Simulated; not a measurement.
Reaction (substitution at a C–C bond): `CCC(=O)CC` + `C#CO` → `C#COCC` + `CCC=O`

Calculated with an electronic-structure code (gas phase, PBE0-D4/def2-TZVP geometries, no zero-point term in ΔE). CCSD(T)/CBS adds triple-zeta CCSD(T) − MP2 to the extrapolated MP2 energy (def2 sets, frozen cores). This one scheme is used for every species. DFT in def2-TZVPP. B3LYP here is the variant with VWN-RPA as its local correlation; programs differ in this. One conformer a species, not always the lowest.

(1) Is it downhill or uphill in electronic energy at CCSD(T)/CBS, and by how much? (Best estimate.)

(2) What do these levels give: PBE-D4, PBE0-D4, ωB97M-V, r2SCAN, PBE0, B3LYP, MP2/def2-TZVPP, SCS-MP2/def2-TZVPP, MP2/def2-QZVPP, HF/CBS(def2), MP2/CBS(def2), CCSD/CBS(def2)? (Best estimate.)

Largest T1 diagnostic among the species: 0.013.

Answers

(1) The program gave: Uphill: ΔE = +61.2 kJ/mol.

(2) Computed: PBE-D4 58.4, PBE0-D4 62.4, ωB97M-V 61.4, r2SCAN 59.8, PBE0 60.3, B3LYP 50.5, MP2/def2-TZVPP 62.0, SCS-MP2/def2-TZVPP 56.2, MP2/def2-QZVPP 62.9, HF/CBS(def2) 48.8, MP2/CBS(def2) 63.9, CCSD/CBS(def2) 61.1 kJ/mol.

The D4 term adds +3.7 kJ/mol with B3LYP and +2.1 kJ/mol with PBE0; it sums over pairs of atoms, weighted by their polarisabilities, and B3LYP, whose exchange is more repulsive, gets the larger term. In def2-TZVPP, CCSD(T) changes the Hartree–Fock value by +10.0 kJ/mol (the triples alone add +0.1 kJ/mol) and MP2 changes it by +12.7 kJ/mol. From PBE to PBE0 (25 % exact exchange), in def2-TZVPP and without D4, ΔE moves by +4.3 kJ/mol.

Wall times of runs on species here (5 to 16 atoms): PBE0-D4/def2-TZVPP single point (4 runs), 0.45 to 1.7 s each on 2 to 4 threads, plus one NVIDIA H100 GPU for one of the runs; PBE0-D4/def2-TZVP vibrational analysis (3 runs), 10 s to 2.1 min each on 2 to 4 threads, plus one NVIDIA H100 GPU for one of the runs. They ran on various AMD EPYC, Arm Neoverse and Intel Xeon processors. The hosts and some GPUs were shared, and the program was a development build.
